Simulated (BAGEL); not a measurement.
**CH5N (methylamine): HF/STO-3G (density fitting with qzvpp-jkfit)**

Aim: the vertical electron affinity of CH5N (methylamine) at HF/STO-3G (density fitting with qzvpp-jkfit), from 2 runs. 

Program for the calculation: BAGEL 1.2.2.

**1. Starting point**

CH5N has 7 atoms, charge 0, and is taken as a singlet. SMILES: `CN`. The coordinates come from a PBE0-D4/def2-TZVP relaxation.

Bond lengths: C1–N2 1.453 Å, C1–H3 1.100 Å, C1–H4 1.092 Å, C1–H5 1.092 Å, N2–H6 1.012 Å, N2–H7 1.012 Å. Angles: C1–N2–H6 110.6°, C1–N2–H7 110.6°, N2–C1–H3 115.4°, N2–C1–H4 109.4°, N2–C1–H5 109.4°, H6–N2–H7 106.7°, H3–C1–H4 107.7°, H3–C1–H5 107.7°, H4–C1–H5 106.9°.

**2. A single-point energy at HF/STO-3G (density fitting with qzvpp-jkfit)**

File input.json:

```json
{ "bagel" : [

{
  "title" : "molecule",
  "basis" : "sto-3g",
  "df_basis" : "qzvpp-jkfit",
  "angstrom" : true,
  "geometry" : [
    { "atom" : "C", "xyz" : [   -0.473800,   -0.138400,   -0.281500 ] },
    { "atom" : "N", "xyz" : [    0.801600,    0.390900,    0.170500 ] },
    { "atom" : "H", "xyz" : [   -0.984400,   -0.806400,    0.427500 ] },
    { "atom" : "H", "xyz" : [   -0.327200,   -0.690700,   -1.212500 ] },
    { "atom" : "H", "xyz" : [   -1.150500,    0.689300,   -0.505500 ] },
    { "atom" : "H", "xyz" : [    1.448000,   -0.360600,    0.373500 ] },
    { "atom" : "H", "xyz" : [    0.686300,    0.915800,    1.027900 ] }
  ]
},
{
  "title" : "hf"
},
{
  "title" : "print",
  "file" : "orbitals.molden",
  "orbitals" : true
}

]}
```

The run is started by

```bash
$ BAGEL_NUM_THREADS=1 BAGEL input.json > input.out
```

The log of the run:

```text
* using 1 threads per process

  ===============================================================
  ===============================================================

  *** Geometry ***

  { "atom" : "C", "xyz" : [     -0.895352,     -0.261538,     -0.531958 ] },
  { "atom" : "N", "xyz" : [      1.514804,      0.738694,      0.322198 ] },
  { "atom" : "H", "xyz" : [     -1.860246,     -1.523875,      0.807858 ] },
  { "atom" : "H", "xyz" : [     -0.618318,     -1.305234,     -2.291293 ] },
  { "atom" : "H", "xyz" : [     -2.174130,      1.302588,     -0.955257 ] },
  { "atom" : "H", "xyz" : [      2.736323,     -0.681435,      0.705813 ] },
  { "atom" : "H", "xyz" : [      1.296919,      1.730611,      1.942449 ] },

  Number of auxiliary basis functions:      242

  Since a DF basis is specified, we compute 2- and 3-index integrals:
    o Being stored without compression. Storage requirement is 0.000 GB

  Number of basis functions:       15
  Number of electrons      :       18

    * METHOD: MOLECULE                             0.03

  *** RHF ***

  === Nuclear Repulsion ===
    42.1408785982

      * DIIS with orbital gradients will be used.

  === RHF iteration (sto-3g) ===
      0        -94.01022074          0.01630936           0.00
      1        -94.02977861          0.00367286           0.00
      2        -94.03097865          0.00092536           0.00
      3        -94.03111066          0.00012719           0.00
      4        -94.03111461          0.00002761           0.00
      5        -94.03111479          0.00000255           0.00
      6        -94.03111479          0.00000055           0.00
      7        -94.03111479          0.00000011           0.00
      8        -94.03111479          0.00000002           0.00
      9        -94.03111479          0.00000001           0.00
    * SCF iteration converged.

    * Permanent dipole moment:
           (    0.186848,     0.332233,    -0.430526) a.u.

    * METHOD: HF                                   0.04

    * METHOD: PRINT                                0.00

  ===============================================================
```

Wall time 0.24 s (1 thread of Arm Neoverse V2, shared host).

**3. The doublet anion**

File calc.json:

```json
{ "bagel": [

{
  "title": "molecule",
  "basis": "sto-3g",
  "df_basis": "qzvpp-jkfit",
  "angstrom": "true",
  "geometry": [
    { "atom": "C", "xyz": [   -0.473800,   -0.138400,   -0.281500 ] },
    { "atom": "N", "xyz": [    0.801600,    0.390900,    0.170500 ] },
    { "atom": "H", "xyz": [   -0.984400,   -0.806400,    0.427500 ] },
    { "atom": "H", "xyz": [   -0.327200,   -0.690700,   -1.212500 ] },
    { "atom": "H", "xyz": [   -1.150500,    0.689300,   -0.505500 ] },
    { "atom": "H", "xyz": [    1.448000,   -0.360600,    0.373500 ] },
    { "atom": "H", "xyz": [    0.686300,    0.915800,    1.027900 ] }
  ]
},
{ "title": "uhf", "charge": -1, "nopen": 1 },
{ "title": "print", "file": "orbitals.molden", "orbitals": "true" }

]}
```

The run is started by

```bash
$ BAGEL_NUM_THREADS=1 BAGEL calc.json > calc.out
```

The log of the run:

```text
* using 1 threads per process

  ===============================================================
  ===============================================================

  *** Geometry ***

  { "atom" : "C", "xyz" : [     -0.895352,     -0.261538,     -0.531958 ] },
  { "atom" : "N", "xyz" : [      1.514804,      0.738694,      0.322198 ] },
  { "atom" : "H", "xyz" : [     -1.860246,     -1.523875,      0.807858 ] },
  { "atom" : "H", "xyz" : [     -0.618318,     -1.305234,     -2.291293 ] },
  { "atom" : "H", "xyz" : [     -2.174130,      1.302588,     -0.955257 ] },
  { "atom" : "H", "xyz" : [      2.736323,     -0.681435,      0.705813 ] },
  { "atom" : "H", "xyz" : [      1.296919,      1.730611,      1.942449 ] },

  Number of auxiliary basis functions:      242

  Since a DF basis is specified, we compute 2- and 3-index integrals:
    o Being stored without compression. Storage requirement is 0.000 GB

  Number of basis functions:       15
  Number of electrons      :       18

    * METHOD: MOLECULE                             0.03

  *** Open-shell HF ***

  === Nuclear Repulsion ===
    42.1408785982

      * DIIS with orbital gradients will be used.

  === UHF iteration (sto-3g) ===
      0        -93.36906828          0.05712692           0.00
      1        -93.43454903          0.00965595           0.00
      2        -93.43828583          0.00277564           0.00
      3        -93.43934765          0.00157252           0.00
      4        -93.44033780          0.00111984           0.00
      5        -93.44163567          0.00101908           0.00
      6        -93.44256108          0.00082714           0.00
      7        -93.44378382          0.00038931           0.00
      8        -93.44407533          0.00017736           0.00
      9        -93.44408868          0.00007570           0.00
     10        -93.44409925          0.00005369           0.00
     11        -93.44409979          0.00001886           0.00
     12        -93.44409990          0.00000622           0.00
     13        -93.44409992          0.00000263           0.00
     14        -93.44409993          0.00000108           0.00
     15        -93.44409993          0.00000070           0.00
     16        -93.44409994          0.00000038           0.00
     17        -93.44409994          0.00000028           0.00
     18        -93.44409994          0.00000023           0.00
     19        -93.44409994          0.00000015           0.00
     20        -93.44409994          0.00000006           0.00
     21        -93.44409994          0.00000004           0.00
     22        -93.44409994          0.00000003           0.00
     23        -93.44409994          0.00000001           0.00
     24        -93.44409994          0.00000001           0.00
    * SCF iteration converged.

    * S^2 (UHF) is 0.7623

    * Permanent dipole moment:
           (    0.320756,     0.187329,     0.008252) a.u.

    * METHOD: UHF                                  0.08

    * METHOD: PRINT                                0.00

  ===============================================================
```

Run time: 0.28 s. Hardware: 1 thread of Arm Neoverse V2, shared host.

**4. Outcome**

Level: HF/STO-3G (density fitting with qzvpp-jkfit).

| quantity | value |
| --- | --- |
| singlet CH5N: total energy | -94.03111 Eh |
| singlet CH5N: dipole moment | 1.46 D |
| singlet CH5N: HOMO energy | -8.72 eV |
| singlet CH5N: LUMO energy | 17.09 eV |
| singlet CH5N: HOMO–LUMO gap | 25.81 eV |
| doublet anion: total energy | -93.44410 Eh |
| doublet anion: ⟨S²⟩ | 0.762 |
| vertical electron affinity (to the doublet anion) | -15.973 eV |

What this shows: The anion lies 15.97 eV (368 kcal/mol) above the neutral: the electron isn't bound at this level, and such a value depends on the basis. Without diffuse functions anions come out too high. Hartree–Fock misses the correlation that binds many anions. In a minimal basis such a difference can be off by several eV, whatever the method.
